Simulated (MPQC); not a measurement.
# BH5S (SMILES [BH3-][SH2+]), step by step

Aim: a single-point energy (singlet BH5S, HF/def2-SVPD), then the energy (doublet BH5S+, UHF/def2-SVPD), then a single-point energy (singlet BH5S, HF/def2-SVPD), then a single-point energy (doublet BH5S+, UHF/def2-SVPD), then a single-point energy (singlet BH5S, HF/def2-SVPD), then a single-point energy (doublet BH5S+, UHF/def2-SVPD) of BH5S. The setting varied is the lindep tol. 

Program for the calculation: MPQC 2.3.1.

10 further runs of the same task are left out: 2 that didn't finish, 8 set aside as unsound or not needed. Runs told in other sessions of the task aren't counted.

### 1 The molecule

BH5S: 7 atoms, total charge 0, spin state singlet. As SMILES, `[BH3-][SH2+]`. Geometry: relaxed at PBE0-D4/def2-TZVP.

Bond lengths: B1–S2 1.975 Å, B1–H3 1.207 Å, B1–H4 1.203 Å, B1–H5 1.207 Å, S2–H6 1.346 Å, S2–H7 1.346 Å. Angles: B1–S2–H6 103.7°, B1–S2–H7 103.7°, S2–B1–H3 100.3°, S2–B1–H4 107.0°, S2–B1–H5 100.3°, H6–S2–H7 92.5°, H3–B1–H4 116.2°, H3–B1–H5 113.7°, H4–B1–H5 116.2°.

### 2 A single-point energy at HF/def2-SVPD (run 1)

The input, mol.in:

```
molecule<Molecule>: (
   symmetry = c1
   unit = angstrom
   { atoms geometry } = {
      B  [ -0.525600 -0.461500 -0.504300 ]
      S  [ 0.568600 0.977600 0.290900 ]
      H  [ -1.623200 0.036400 -0.431500 ]
      H  [ -0.344400 -1.447600 0.159700 ]
      H  [ -0.075400 -0.482100 -1.624500 ]
      H  [ 0.286000 0.903800 1.604900 ]
      H  [ 1.775400 0.405500 0.458900 ]
   }
)
basis<GaussianBasisSet>: (
   name = "def2-SVPD"
   molecule = $:molecule
   basisdir = "."
   puream = yes
)
mpqc: (
   checkpoint = no
   savestate = no
   restart = no
   do_energy = yes
   do_gradient = no
   optimize = no
   mole<CLHF>: (
      molecule = $:molecule
      basis = $:basis
      total_charge = 0
      memory = 1000000000
      print_evals = yes
      print_npa = yes
      maxiter = 70
      value_accuracy = 1e-08
      lindep_tol = 0.0001
      guess_wavefunction<CLHF>: (
         molecule = $:molecule
         total_charge = 0
         memory = 1000000000
         value_accuracy = 1e-3
         basis<GaussianBasisSet>: (
            name = "STO-3G"
            molecule = $:molecule
         )
      )
   )
)
```

The basis set def2-SVPD is read from a file made from the Basis Set Exchange's data (not shown).

The run is started by

```
$ mpqc mol.in > mol.out
```

The program printed:

```text
MPQC: Massively Parallel Quantum Chemistry
[...]
      CLSCF::init: total charge = 0
[...]
      nbasis = 19
[...]
      iter     1 energy = -419.9475072528 delta = 4.70212e-01
[...]
        WARNING: 1 basis functions ignored in symmetric orthogonalization.
        Using symmetric orthogonalization.
[...]
  LUMO is    14   A =  -0.000000
  total scf energy = -424.9463839287
Value of the MolecularEnergy: -424.9463839287
[...]
      symmetry = c1
[...]
```

Run time: 22 s. Hardware: 1 thread of Arm Neoverse N1, shared host; peak memory 0.5 GiB.

### 3 The doublet cation: a single-point energy at UHF/def2-SVPD (run 2)

Edit mol.in of step 2 so:

```diff
@@ -26,6 +26,7 @@
    optimize = no
-   mole<CLHF>: (
+   mole<UHF>: (
       molecule = $:molecule
       basis = $:basis
-      total_charge = 0
+      total_charge = 1
+      multiplicity = 2
       memory = 1000000000
@@ -36,5 +37,6 @@
       lindep_tol = 0.0001
-      guess_wavefunction<CLHF>: (
+      guess_wavefunction<HSOSHF>: (
          molecule = $:molecule
-         total_charge = 0
+         total_charge = 1
+         multiplicity = 2
          memory = 1000000000
@@ -45,2 +47,11 @@
          )
+         guess_wavefunction<ExtendedHuckelWfn>: (
+            molecule = $:molecule
+            total_charge = 1
+            multiplicity = 2
+            basis<GaussianBasisSet>: (
+               name = "STO-3G"
+               molecule = $:molecule
+            )
+         )
       )
```

The basis set def2-SVPD is read from a file made from the Basis Set Exchange's data (not shown).

The run is started by

```
$ mpqc mol.in > mol.out
```

The program printed:

```text
MPQC: Massively Parallel Quantum Chemistry
[...]
      HSOSSCF::init: total charge = 1
[...]
      iter     1 energy = -392.3053699780 delta = 4.23399e-01
[...]
        WARNING: 1 basis functions ignored in symmetric orthogonalization.
        Using symmetric orthogonalization.
[...]
  <S^2>      = 0.763660
  total scf energy = -424.5653286433
Value of the MolecularEnergy: -424.5653286433
[...]
      symmetry = c1
[...]
      nbasis = 87
[...]
    nalpha = 13
    nbeta = 12
[...]
```

Wall time 50 s (1 thread of Arm Neoverse N1, shared host); peak memory 0.51 GiB.

### 4 A single-point energy at HF/def2-SVPD (run 3)

Edit mol.in of step 3 so:

```diff
@@ -26,7 +26,6 @@
    optimize = no
-   mole<UHF>: (
+   mole<CLHF>: (
       molecule = $:molecule
       basis = $:basis
-      total_charge = 1
-      multiplicity = 2
+      total_charge = 0
       memory = 1000000000
@@ -36,7 +35,6 @@
       value_accuracy = 1e-08
-      lindep_tol = 0.0001
-      guess_wavefunction<HSOSHF>: (
+      lindep_tol = 1e-06
+      guess_wavefunction<CLHF>: (
          molecule = $:molecule
-         total_charge = 1
-         multiplicity = 2
+         total_charge = 0
          memory = 1000000000
@@ -47,11 +45,2 @@
          )
-         guess_wavefunction<ExtendedHuckelWfn>: (
-            molecule = $:molecule
-            total_charge = 1
-            multiplicity = 2
-            basis<GaussianBasisSet>: (
-               name = "STO-3G"
-               molecule = $:molecule
-            )
-         )
       )
```

The basis set def2-SVPD is read from a file made from the Basis Set Exchange's data (not shown).

The run is started by

```
$ mpqc mol.in > mol.out
```

The program printed:

```text
MPQC: Massively Parallel Quantum Chemistry
[...]
      CLSCF::init: total charge = 0
[...]
      nbasis = 19
[...]
      iter     1 energy = -419.9475072528 delta = 4.70212e-01
[...]
  LUMO is    14   A =   0.056112
  total scf energy = -424.9465517943
Value of the MolecularEnergy: -424.9465517943
[...]
      symmetry = c1
[...]
```

It took 23 s on 1 thread of Arm Neoverse N1, shared host; peak memory 0.5 GiB.

Runs 4 to 5 aren't shown in full; the table further down has their settings and results.

### 5 The doublet cation: a single-point energy at UHF/def2-SVPD (run 6)

Edit mol.in of step 4 so:

```diff
@@ -26,6 +26,7 @@
    optimize = no
-   mole<CLHF>: (
+   mole<UHF>: (
       molecule = $:molecule
       basis = $:basis
-      total_charge = 0
+      total_charge = 1
+      multiplicity = 2
       memory = 1000000000
@@ -35,6 +36,7 @@
       value_accuracy = 1e-08
-      lindep_tol = 1e-06
-      guess_wavefunction<CLHF>: (
+      lindep_tol = 1e-08
+      guess_wavefunction<HSOSHF>: (
          molecule = $:molecule
-         total_charge = 0
+         total_charge = 1
+         multiplicity = 2
          memory = 1000000000
@@ -45,2 +47,11 @@
          )
+         guess_wavefunction<ExtendedHuckelWfn>: (
+            molecule = $:molecule
+            total_charge = 1
+            multiplicity = 2
+            basis<GaussianBasisSet>: (
+               name = "STO-3G"
+               molecule = $:molecule
+            )
+         )
       )
```

The basis set def2-SVPD is read from a file made from the Basis Set Exchange's data (not shown).

The run is started by

```
$ mpqc mol.in > mol.out
```

The program printed:

```text
MPQC: Massively Parallel Quantum Chemistry
[...]
      HSOSSCF::init: total charge = 1
[...]
      iter     1 energy = -392.3053699780 delta = 4.23399e-01
[...]
  <S^2>      = 0.763714
  total scf energy = -424.5655071328
Value of the MolecularEnergy: -424.5655071328
[...]
      symmetry = c1
[...]
      nbasis = 87
[...]
    nalpha = 13
    nbeta = 12
[...]
```

It took 55 s on 1 thread of Arm Neoverse N1, shared host; peak memory 0.51 GiB.

### 6 All runs side by side

```tsv
run	level	lindep tol	starting guess	partner	energy (Eh)	wall time
1	HF/def2-SVPD	0.0001	STO-3G	base	-424.946384	22 s
2	UHF/def2-SVPD	0.0001	ROHF/STO-3G from Hueckel	cation	-424.565329	50 s
3	HF/def2-SVPD	1e-06	STO-3G	base	-424.946552	23 s
4	UHF/def2-SVPD	1e-06	ROHF/STO-3G from Hueckel	cation	-424.565507	53 s
5	HF/def2-SVPD	1e-08	STO-3G	base	-424.946552	21 s
6	UHF/def2-SVPD	1e-08	ROHF/STO-3G from Hueckel	cation	-424.565507	55 s
```

### 7 Summary of results

| quantity | value |
| --- | --- |
| doublet cation, run 6: total energy | -424.56551 Eh |
| doublet cation, run 6: ⟨S²⟩ | 0.764 |
| vertical ionisation energy (to the doublet cation) | 10.369 eV |

The vertical ionisation energy comes to 10.37 eV (1000 kJ/mol). −ε(HOMO) before ionisation, 11.66 eV, is 1.30 eV above this ionisation energy. All runs together took 3.7 min, the longest 55 s.
